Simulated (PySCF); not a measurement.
Species: C3H2ClF.
Atom-mapped SMILES: `[F:1][C:2]1=[C:3]([Cl:4])[CH2:5]1` (hydrogens: H6, H7 on C5)

The same species was optimised twice, with GFN2-xTB and with PBE0-D3(BJ)/def2-SVP (PySCF), and the same property calculations (PySCF, gas phase) were run on both structures.

| coordinate | GFN2-xTB | PBE0-D3(BJ)/def2-SVP | change |
| --- | --- | --- | --- |
| C5–H7 (Å) | 1.084 | 1.103 | +0.019 |
| C5–H6 (Å) | 1.084 | 1.103 | +0.019 |
| C2–C5 (Å) | 1.499 | 1.483 | -0.016 |
| F1–C2 (Å) | 1.317 | 1.301 | -0.016 |
| C3–Cl4 (Å) | 1.676 | 1.681 | +0.005 |
| C2=C3 (Å) | 1.296 | 1.291 | -0.005 |
| C3–C5 (Å) | 1.523 | 1.525 | +0.002 |
| C2–C3–Cl4 (°) | 152.3 | 153.4 | +1.1 |
| C2–C3–C5 (°) | 63.6 | 62.9 | -0.7 |
| C3–C2–C5 (°) | 65.6 | 66.3 | +0.7 |
| F1–C2–C5 (°) | 143.8 | 143.2 | -0.6 |
| Cl4–C3–C5 (°) | 144.1 | 143.7 | -0.4 |
| C2–C5–H7 (°) | 119.8 | 120.1 | +0.3 |
| C2–C5–H6 (°) | 119.8 | 120.1 | +0.3 |
| C3–C5–H7 (°) | 119.5 | 119.3 | -0.2 |

Rotational constants: A = 9717, B = 2305, C = 1886 MHz (GFN2-xTB) against A = 9938, B = 2297, C = 1890 MHz (PBE0-D3(BJ)/def2-SVP). Point groups within 0.08 Å: Cs and Cs.

On the GFN2-xTB structure: HOMO (eV) -7.25 [PBE0/pcSseg-1]; LUMO (eV) 0.29 [PBE0/pcSseg-1]; dipole (D) 0.89 [PBE0/pcSseg-1]; GIAO shielding of F1 (ppm) 316.5 [PBE0/pcSseg-1]; GIAO shielding of C2 (ppm) 42.8 [PBE0/pcSseg-1]; GIAO shielding of C3 (ppm) 103.3 [PBE0/pcSseg-1]; GIAO shielding of Cl4 (ppm) 802.3 [PBE0/pcSseg-1]; GIAO shielding of C5 (ppm) 154.7 [PBE0/pcSseg-1].

Q: What do these properties become on the PBE0-D3(BJ)/def2-SVP structure?

A: 
| property | level | on GFN2-xTB | on PBE0-D3(BJ)/def2-SVP | change |
| --- | --- | --- | --- | --- |
| HOMO (eV) | PBE0/pcSseg-1 | -7.25 | -7.23 | +0.02 |
| LUMO (eV) | PBE0/pcSseg-1 | 0.29 | 0.34 | +0.05 |
| dipole (D) | PBE0/pcSseg-1 | 0.89 | 0.80 | -0.09 |
| energy, GFN2-xTB geometry as zero (kcal/mol) | PBE0/pcSseg-1 | 0.0 | -0.3 | -0.3 |
| GIAO shielding of F1 (ppm) | PBE0/pcSseg-1 | 316.5 | 318.4 | +1.9 |
| GIAO shielding of C2 (ppm) | PBE0/pcSseg-1 | 42.8 | 46.2 | +3.4 |
| GIAO shielding of C3 (ppm) | PBE0/pcSseg-1 | 103.3 | 103.4 | +0.1 |
| GIAO shielding of Cl4 (ppm) | PBE0/pcSseg-1 | 802.3 | 802.5 | +0.2 |
| GIAO shielding of C5 (ppm) | PBE0/pcSseg-1 | 154.7 | 154.2 | -0.5 |

The heavy atoms differ by 0.013 Å rms after alignment. Among all bonds C5–H6 and C5–H7 change most and about equally (+0.019 Å). Changes are differences of the printed values. Neither structure is proved a minimum here.

Wall time of the runs with 7 atoms in the input: PBE0/pcSseg-1 NMR shielding (2 runs), 4.4 to 14 s each; PBE0-D3(BJ)/def2-SVP geometry optimisation, 11 s. They ran on one thread of Arm Neoverse N1 (where recorded). This isn't a like-for-like benchmark. Some hosts were shared with other jobs, which can slow a run.
